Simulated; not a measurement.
**Nudged elastic band run: CH6BCl**

Input file:

```yaml
crystal:
  periodic: [false, false, false]
  atoms:
    - { symbol: B, position_ang: [-0.110908, 0.132596, 0.085873] }
    - { symbol: H, position_ang: [-0.209731, 0.236062, 1.31079] }
    - { symbol: H, position_ang: [0.992903, 0.331953, -0.384703] }
    - { symbol: C, position_ang: [-1.400719, 0.035574, -0.781955] }
    - { symbol: H, position_ang: [-2.261129, -0.471937, -0.302553] }
    - { symbol: H, position_ang: [-1.705355, 1.106916, -0.905245] }
    - { symbol: H, position_ang: [-1.243075, -0.357868, -1.805426] }
    - { symbol: Cl, position_ang: [0.436894, -2.516392, 0.818878] }
    - { symbol: H, position_ang: [0.15542, -1.420606, 1.493341] }
basis:
  gaussian: { orbitals: def2-SVP }
hamiltonian:
  xc: pbe
neb:
  order_check: false
  images: 7
  f_tol: 0.05
  max_iterations: 60
  final_atoms:
    - { symbol: B, position_ang: [0.02668133, -0.63365803, -0.74798051] }
    - { symbol: H, position_ang: [-0.0770444, 0.19480005, 3.09310821] }
    - { symbol: H, position_ang: [1.03033083, -0.00271592, -1.01972992] }
    - { symbol: C, position_ang: [-1.40664469, -0.10797106, -1.05852474] }
    - { symbol: H, position_ang: [-2.23071501, -0.80852968, -0.82642941] }
    - { symbol: H, position_ang: [-1.56237958, 0.83189, -0.48030099] }
    - { symbol: H, position_ang: [-1.47103783, 0.20611289, -2.12368844] }
    - { symbol: Cl, position_ang: [0.29751051, -2.18771053, 0.05009234] }
    - { symbol: H, position_ang: [0.04759884, -0.41591973, 2.64245346] }
  initial_path:
    images:
      - { positions_ang: [[-0.110908, 0.132596, 0.085873], [-0.209731, 0.236062, 1.31079], [0.992903, 0.331953, -0.384703], [-1.400719, 0.035574, -0.781955], [-2.261129, -0.471937, -0.302553], [-1.705355, 1.106916, -0.905245], [-1.243075, -0.357868, -1.805426], [0.436894, -2.516392, 0.818878], [0.15542, -1.420606, 1.493341]] }
      - { positions_ang: [[-0.08106082, 0.09562605, 0.06328143], [-0.15458564, 0.17766473, 1.36694313], [1.00410273, 0.23659681, -0.43870805], [-1.39500475, 0.02973952, -0.78714907], [-2.18638988, -0.57904684, -0.36743804], [-1.76853245, 1.05796502, -0.80562945], [-1.22644738, -0.25712737, -1.82751794], [0.33905175, -2.40148619, 0.7891926], [0.12316644, -1.28363373, 1.53602538]] }
      - { positions_ang: [[-0.05121365, 0.0586561, 0.04068986], [-0.09944028, 0.11926746, 1.42309626], [1.01530246, 0.14124063, -0.49271309], [-1.3892905, 0.02390504, -0.79234315], [-2.11165076, -0.68615668, -0.43232308], [-1.8317099, 1.00901404, -0.7060139], [-1.20981975, -0.15638675, -1.84960987], [0.24120949, -2.28658038, 0.7595072], [0.09091287, -1.14666146, 1.57870976]] }
      - { positions_ang: [[-0.02136647, 0.02168615, 0.01809829], [-0.04429491, 0.06087019, 1.4792494], [1.0265022, 0.04588444, -0.54671814], [-1.38357625, 0.01807055, -0.79753722], [-2.03691163, -0.79326651, -0.49720812], [-1.89488734, 0.96006307, -0.60639835], [-1.19319213, -0.05564612, -1.87170181], [0.14336724, -2.17167458, 0.7298218], [0.05865931, -1.00968919, 1.62139415]] }
      - { positions_ang: [[0.0084807, -0.0152838, -0.00449328], [0.01085045, 0.00247292, 1.53540253], [1.03770193, -0.04947174, -0.60072318], [-1.377862, 0.01223607, -0.8027313], [-1.96217251, -0.90037635, -0.56209315], [-1.95806479, 0.91111209, -0.5067828], [-1.1765645, 0.04509451, -1.89379375], [0.04552498, -2.05676877, 0.7001364], [0.02640574, -0.87271692, 1.66407853]] }
      - { positions_ang: [[0.01303086, -0.16987736, -0.19036509], [-0.01112326, 0.0505547, 1.92482895], [1.03585915, -0.03778279, -0.70547487], [-1.38505767, -0.01781571, -0.86667966], [-2.02930814, -0.87741468, -0.62817722], [-1.85914349, 0.89130657, -0.50016235], [-1.25018283, 0.0853491, -1.95126742], [0.10852137, -2.08950421, 0.53762539], [0.03170402, -0.75851762, 1.90867226]] }
      - { positions_ang: [[0.01758101, -0.32447092, -0.3762369], [-0.03309698, 0.09863648, 2.31425537], [1.03401638, -0.02609383, -0.81022655], [-1.39225334, -0.04786749, -0.93062802], [-2.09644376, -0.85445302, -0.69426128], [-1.76022219, 0.87150105, -0.4935419], [-1.32380117, 0.1256037, -2.00874109], [0.17151775, -2.12223965, 0.37511437], [0.03700229, -0.64431832, 2.153266]] }
      - { positions_ang: [[0.02213117, -0.47906447, -0.56210871], [-0.05507069, 0.14671827, 2.70368179], [1.0321736, -0.01440487, -0.91497824], [-1.39944901, -0.07791927, -0.99457638], [-2.16357939, -0.83149135, -0.76034535], [-1.66130089, 0.85169552, -0.48692144], [-1.3974195, 0.1658583, -2.06621476], [0.23451413, -2.15497509, 0.21260336], [0.04230056, -0.53011903, 2.39785973]] }
      - { positions_ang: [[0.02668133, -0.63365803, -0.74798051], [-0.0770444, 0.19480005, 3.09310821], [1.03033083, -0.00271592, -1.01972992], [-1.40664469, -0.10797106, -1.05852474], [-2.23071501, -0.80852968, -0.82642941], [-1.56237958, 0.83189, -0.48030099], [-1.47103783, 0.20611289, -2.12368844], [0.29751051, -2.18771053, 0.05009234], [0.04759884, -0.41591973, 2.64245346]] }
```

Command:

```bash
$ dft run input.yaml --threads 1 --pin off --max-ram 2048MiB --backend cpu --events-out ev --progress --plain --runs-dir out
```

Output, in part (warnings, iteration lines, the closing report on the highest movable image, with atoms numbered from 0):

```
NEB end point (image 0): max|allowed force component| = 2.591e-2 eV/Å (the criterion of neb.relax_end_points is 1.000e-2)
NEB end point (image 8): max|allowed force component| = 2.546e-2 eV/Å (the criterion of neb.relax_end_points is 1.000e-2)
NEB iter   1: max|band force component| = 4.022e0 eV/Å  barrier→ = 1.4804 eV  barrier← = 2.3453 eV  Δτ_max = 0.2000 Å  (231 SCF iters)
NEB iter   2: max|band force component| = 2.388e0 eV/Å  barrier→ = 0.7453 eV  barrier← = 1.6102 eV  Δτ_max = 0.2000 Å  (207 SCF iters)
NEB iter   3: max|band force component| = 2.336e0 eV/Å  barrier→ = 0.1836 eV  barrier← = 1.0485 eV  Δτ_max = 0.2000 Å  (196 SCF iters)
NEB iter   4: max|band force component| = 2.284e0 eV/Å  barrier→ = 0.3150 eV  barrier← = 1.1799 eV  Δτ_max = 0.2000 Å  (193 SCF iters)
NEB iter   5: max|band force component| = 4.062e0 eV/Å  barrier→ = 0.1770 eV  barrier← = 1.0419 eV  Δτ_max = 0.1001 Å  (193 SCF iters)
NEB iter   6: max|band force component| = 5.666e-1 eV/Å  barrier→ = 0.1301 eV  barrier← = 0.9951 eV  Δτ_max = 0.1643 Å  (192 SCF iters)
NEB iter   7: max|band force component| = 4.968e-1 eV/Å  barrier→ = 0.1140 eV  barrier← = 0.9789 eV  CI = image 2  Δτ_max = 0.1519 Å  (183 SCF iters)
NEB iter   8: max|band force component| = 1.081e0 eV/Å  barrier→ = 0.1556 eV  barrier← = 1.0205 eV  CI = image 2  Δτ_max = 0.0754 Å  (186 SCF iters)
NEB iter   9: max|band force component| = 5.222e-1 eV/Å  barrier→ = 0.1577 eV  barrier← = 1.0226 eV  CI = image 2  Δτ_max = 0.1498 Å  (182 SCF iters)
NEB iter  10: max|band force component| = 3.803e-1 eV/Å  barrier→ = 0.1461 eV  barrier← = 1.0110 eV  CI = image 2  Δτ_max = 0.1498 Å  (187 SCF iters)
NEB iter  11: max|band force component| = 3.215e-1 eV/Å  barrier→ = 0.1293 eV  barrier← = 0.9942 eV  CI = image 2  Δτ_max = 0.1518 Å  (178 SCF iters)
NEB iter  12: max|band force component| = 4.739e-1 eV/Å  barrier→ = 0.1066 eV  barrier← = 0.9715 eV  CI = image 2  Δτ_max = 0.0755 Å  (180 SCF iters)
NEB iter  13: max|band force component| = 2.256e-1 eV/Å  barrier→ = 0.0933 eV  barrier← = 0.9582 eV  CI = image 2  Δτ_max = 0.1500 Å  (183 SCF iters)
NEB iter  14: max|band force component| = 2.332e-1 eV/Å  barrier→ = 0.0777 eV  barrier← = 0.9426 eV  CI = image 2  Δτ_max = 0.0752 Å  (180 SCF iters)
NEB iter  15: max|band force component| = 1.662e-1 eV/Å  barrier→ = 0.0749 eV  barrier← = 0.9399 eV  CI = image 2  Δτ_max = 0.0753 Å  (184 SCF iters)
NEB iter  16: max|band force component| = 2.625e-1 eV/Å  barrier→ = 0.0735 eV  barrier← = 0.9385 eV  CI = image 2  Δτ_max = 0.0378 Å  (192 SCF iters)
NEB iter  17: max|band force component| = 1.055e-1 eV/Å  barrier→ = 0.0732 eV  barrier← = 0.9381 eV  CI = image 2  Δτ_max = 0.0435 Å  (196 SCF iters)
NEB iter  18: max|band force component| = 4.121e-2 eV/Å  barrier→ = 0.0732 eV  barrier← = 0.9381 eV  CI = image 2  Δτ_max = 0.0000 Å  (366 SCF iters)
Total energy: -14319.67211885 eV, -526.2382441455 hartree
Atom 0 at    -0.057337    -0.099411     0.112561 Å, force    -0.005516     0.005634    -0.014522 eV/Å
Atom 1 at    -0.201381     0.104688     1.368975 Å, force    -0.000030    -0.000207     0.005488 eV/Å
Atom 2 at     1.033965     0.279814    -0.252892 Å, force     0.000737    -0.000323     0.000381 eV/Å
Atom 3 at    -1.381956    -0.012703    -0.727294 Å, force    -0.001874     0.002497     0.004152 eV/Å
Atom 4 at    -2.249095    -0.530861    -0.273039 Å, force     0.000508    -0.001510     0.002828 eV/Å
Atom 5 at    -1.651385     1.064031    -0.820056 Å, force     0.001470     0.000779     0.000598 eV/Å
Atom 6 at    -1.241999    -0.392667    -1.759547 Å, force     0.004259    -0.002269    -0.004228 eV/Å
Atom 7 at     0.363046    -2.267662     0.559802 Å, force     0.003289    -0.014551    -0.008491 eV/Å
Atom 8 at     0.040442    -1.068931     1.320492 Å, force    -0.002844     0.009951     0.013793 eV/Å
Dipole moment:    -0.142428     0.104775     0.112662 e Å
```

It converged. A vibrational analysis at the climbing image gives one clearly imaginary mode, 353i cm⁻¹: a first-order saddle point. The orbitals stay closed-shell, which can raise the energy where a bond breaks towards radicals; this wasn't checked here.

Final band (atoms are numbered from 1 in the order of the input):

```tsv
image	path coordinate (Å)	energy (kcal/mol)	B1–H2 (Å)	Cl8–H9 (Å)	B1–Cl8 (Å)
0	0.00	0.0	1.23	1.32	2.80
1	0.33	0.6	1.25	1.35	2.54
2	0.66	1.7	1.28	1.46	2.25
3	1.27	-8.2	1.53	1.99	1.90
4	1.87	-15.5	2.08	2.49	1.79
5	2.47	-18.7	2.63	2.92	1.77
6	3.08	-19.7	3.15	3.18	1.77
7	3.68	-19.9	3.54	3.20	1.77
8	4.28	-19.9	3.93	3.15	1.77
```

The run took 3.2 min on 1 thread of Arm Neoverse V2, on a shared host, peak memory 0.13 GiB.
